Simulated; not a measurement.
How the smallest direct gap on the k points sampled of wurtzite ZnS (high-temperature phase) moves with the method

No measured gap is used here.

```tsv
level (code)	value (eV)	cell (Å³/atom)
LDA	1.96	19.60
PBE	2.22	19.60
RPBE	?	19.60
PBE-D4	2.24	19.46
PBEsol-D3(BJ)	2.28	18.69
rVV10	?	20.30
r²SCAN	2.78	19.60
```

Fill in the missing entries.


- RPBE, value (eV): 2.39
- rVV10, value (eV): 1.82

Computed values are for a static lattice.  Values are at the measured cell; PBE-D4 at the level's own relaxed cell; PBEsol-D3(BJ) at the level's own relaxed cell; rVV10 at the level's own equilibrium cell. Cutoffs differ between the levels. The program's density-functional and Hartree–Fock values are scalar-relativistic unless marked +SOC, with PAW data made under PBE.
